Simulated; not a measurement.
## CdPd3: from a trial structure to a relaxed crystal

Method: DFT PBE, scalar-relativistic, plane waves, PAW. Cutoff 420 eV, Γ-centred k mesh, Gaussian smearing, no spin polarisation in the final step.

CdPd3 was placed on the Li3N structure type (P6/mmm, No. 191), with Cd in place of N, Pd in place of Li, at a guessed volume.

```yaml
crystal:
  lattice:
    - [4.15280, 0.00000, 0.00000]
    - [-2.07640, 3.59643, 0.00000]
    - [0.00000, 0.00000, 4.38285]
  atoms:
    - { symbol: Cd, position: [0.00000, 0.00000, 0.00000] }
    - { symbol: Pd, position: [0.00000, 0.00000, 0.50000] }
    - { symbol: Pd, position: [0.33333, 0.66667, 0.00000] }
    - { symbol: Pd, position: [0.66667, 0.33333, 0.00000] }
```

Cell and atoms relax at zero pressure; the relaxation can't lower the symmetry of the start. After a coarse first stage the cell is made exact in the group found at 0.06 Å.

Formation energies are uncorrected and refer to the elements' standard structures at the same level.

What does it relax into?

It keeps P6/mmm (No. 191). The result has the Li3N structure. Conventional cell: a = 4.679 Å, c = 5.144 Å. Cd has 8 Pd at 2.57–2.70 Å; around Pd on Wyckoff site b (1 atom of the primitive cell) lie 2 Cd at 2.57 Å; Pd on Wyckoff site c (2 atoms of the primitive cell) is coordinated by 3 Pd at 2.70 Å and 3 Cd at 2.70 Å.

Space group P6/mmm (No. 191). a = 4.679 Å, b = 4.679 Å, c = 5.144 Å, α = 90.00°, β = 90.00°, γ = 120.00°
```
atom site symmetry x y z
  Cd    1a     6/mmm  0.0000  0.0000  0.0000
  Pd    1b     6/mmm  0.0000  0.0000  0.5000
  Pd    2c      -6m2  0.3333  0.6667  0.0000
```

What are its volume, energy, density and gap?

The volume per atom is 24.38 Å³. The density is 7.35 g/cm³ and the energy over the elements is 0.63 eV/atom. The gap on the 12×12×10 mesh is 0 eV (a metal).

The final run used a 12×12×10 mesh on its 4-atom cell and 0.10 eV smearing. The k mesh leaves about 4 meV/atom of noise in metals. A structure relaxed within its symmetry needn't be a true minimum. The steps took about 60 core-seconds in all.

Cost: 3 runs of about 0.99 core-minutes in all, on AMD EPYC 9B14 (Zen 4) (shared hosts).